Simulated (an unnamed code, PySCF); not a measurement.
Process, species as SMILES: c1ccsc1 [thiophene] + 4 C (CH4) + S (H2S) → 2 C=C (C2H4) + CC (C2H6) [ethane] + 2 CS (CH4S)
Geometries: B3LYP-D3(BJ)/def2-TZVP minima from the unnamed code. Unstable Hartree-Fock reference: c1ccsc1.
Geometry of the first species:
```
C
C 1 1.3651
H 2 1.0774 1 128.21
H 1 1.0803 2 123.42 3 0.00
C 1 1.4223 4 124.03 2 180.00
C 5 1.3651 1 112.56 4 -180.00
H 6 1.0774 5 128.21 1 -180.00
H 5 1.0803 6 123.42 7 0.00
S 6 1.7182 7 120.29 5 -180.00
```

Wanted: bond separation energy (enthalpy at 298 K, with B3LYP-D3(BJ) rigid-rotor harmonic-oscillator terms from PySCF), in kcal/mol. Valence correlation only, unless marked. Spin-orbit coupling is left out. Non-relativistic. CBS marks a two-point X^-3 extrapolation of the correlation energy; Hartree-Fock from the larger set. [CCSD(T)-MP2]/basis is that difference in the basis named.

From measured enthalpies of formation at 298 K: 42.8 kcal/mol (c1ccsc1 27.5, G2/97 table; C (CH4) -17.8, ATcT 1.112; C=C (C2H4) 12.6, ATcT 1.112; CC (C2H6) -20.0, ATcT 1.112; CS (CH4S) -5.5, G2/97 table; S (H2S) -4.9, G2/97 table). It holds spin-orbit effects, which the calculations lack, and core correlation, which the frozen-core levels lack. This is an older compilation, not checked against later work.

| level | program | bond separation energy (kcal/mol) | error against measurement |
|---|---|---|---|
| HF/6-31G* | unnamed code | 31.8 | -11.0 |
| HF/cc-pV(D+d)Z | unnamed code | 32.4 | -10.4 |
| HF-D4/def2-TZVPD | PySCF + dftd4 | 34.0 | -8.8 |
| PBE/def2-TZVPD | unnamed code | 46.1 | 3.3 |
| revPBE-D4/def2-TZVPD | unnamed code + dftd4 | 47.2 | 4.4 |
| r2SCAN/def2-TZVPD | unnamed code | 47.7 | 4.9 |
| B97M-V/def2-TZVPD | unnamed code | 48.0 | 5.2 |
| BHLYP-D3(BJ)/def2-TZVPD | unnamed code + dftd3 | 39.2 | -3.6 |
| TPSSh/def2-TZVPD | PySCF | 44.1 | 1.3 |
| r2SCAN0/def2-TZVPD | unnamed code | 45.5 | 2.7 |
| HSE06/def2-TZVPD | unnamed code | 44.5 | 1.7 |
| RI-MP2/CBS(cc-pV(T+d)Z,cc-pV(Q+d)Z) | unnamed code | 51.5 | 8.7 |
| SCS-MP2/6-31G* | unnamed code | 43.9 | 1.1 |
| CCSD(T)/cc-pV(T+d)Z | unnamed code | 41.7 | -1.1 |
| RI-MP2/CBS(cc-pV(T+d)Z,cc-pV(Q+d)Z)+[CCSD(T)-MP2]/cc-pV(T+d)Z | unnamed code | 42.3 | -0.5 |
